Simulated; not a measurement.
Molecule: C2H, charge 0, multiplicity 2. It need not be the lowest isomer of its formula. 
Coordinates optimised at B3LYP-D3(BJ)/def2-TZVP:
SMILES: [CH][C]
```xyz
3

H      0.0000     0.0000    -1.5362
C      0.0000     0.0000    -0.4720
C      0.0000     0.0000     0.7280
```
Charge 0, spin multiplicity 2.

Basis-set convergence of Hartree-Fock and MP2 correlation energies (hartree) with the program. Valence correlation only, unless marked. UHF or UKS for open shells. No spin-orbit coupling. No relativistic terms.

The UHF reference is spin-contaminated (<S^2> 0.36 over the pure value in the largest basis). The T1 diagnostic of CCSD in the largest basis is 0.062, which is high, so the coupled-cluster rows are less sure than usual.

```json
[
 {"basis": "aug-cc-pVDZ", "functions": "55", "E(HF)": "-76.15868", "E(corr, MP2)": "-0.20210"},
 {"basis": "aug-cc-pVTZ", "functions": "115", "E(HF)": "…", "E(corr, MP2)": "…"}
]
```

**Question.** What belongs in the gaps?

**Answer.** 
- aug-cc-pVTZ, E(HF): -76.17800
- aug-cc-pVTZ, E(corr, MP2): -0.24573
